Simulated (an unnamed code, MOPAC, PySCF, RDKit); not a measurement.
Noncovalent pair: H2O (SMILES O) (first 3 atoms) with CH4O (SMILES CO); geometry from B3LYP-D3(BJ)/def2-TZVP, rigid monomers moved along the line of their centres of mass till H3···O5 is 1.71 Å.
(charge 0, multiplicity 1):
```
atom    x (Å)    y (Å)    z (Å)
----  -------  -------  -------
O     -0.1137   0.0485  -0.3098
H      0.6602  -0.1621  -0.8404
H      0.0978  -0.2565   0.5888
C      0.2014   0.7545   2.8605
O      0.3343  -0.5348   2.2576
H     -0.7862   1.1857   2.6772
H      0.9499   1.3931   2.3966
H      0.3892   0.7108   3.9367
H     -0.3317  -1.1243   2.6262
```

Monomers are frozen at their geometry in the pair; levels with a basis set take the counterpoise correction. Rows marked so take none.

Frozen-core correlation. CBS(a, b) extrapolates the correlation energy as X⁻³ and adds the Hartree–Fock energy of set b. Rows in 3-21G, 6-31G* carry no dispersion term and start afresh at each structure (6-31G* with six Cartesian d functions). The state that PM7 reach isn't checked; PM7 holds dispersion and hydrogen-bond terms.

Run with the unnamed code (Gaussian orbitals); MOPAC for PM7 (differences of heats of formation); PySCF for 3-21G rows, 6-31G* rows, the dispersion terms; RDKit for the force fields.

```json
[
 {"level": "MMFF94", "interaction energy (kcal/mol)": "-5.18"},
 {"level": "PM7", "interaction energy (kcal/mol)": "-6.59"},
 {"level": "HF/6-31G*", "interaction energy (kcal/mol)": "-2.72"},
 {"level": "HF/aug-cc-pVDZ", "interaction energy (kcal/mol)": "-2.14"},
 {"level": "B3LYP/3-21G (no counterpoise)", "interaction energy (kcal/mol)": "-12.43"},
 {"level": "B3LYP-D3(BJ)/def2-TZVPPD", "interaction energy (kcal/mol)": "-5.15"},
 {"level": "B3LYP-D4/def2-TZVPPD", "interaction energy (kcal/mol)": "-5.04"},
 {"level": "MP2/CBS(aug-cc-pVDZ, aug-cc-pVTZ)", "interaction energy (kcal/mol)": "-4.97"},
 {"level": "MP2/CBS(aug-cc-pVDZ, aug-cc-pVTZ) + ΔCCSD(T)/aug-cc-pVDZ", "interaction energy (kcal/mol)": "[?]"}
]
```

Q: Some entries are withheld; supply them.

A: 
- MP2/CBS(aug-cc-pVDZ, aug-cc-pVTZ) + ΔCCSD(T)/aug-cc-pVDZ, interaction energy (kcal/mol): -4.75

The unnamed code is an electronic-structure program.
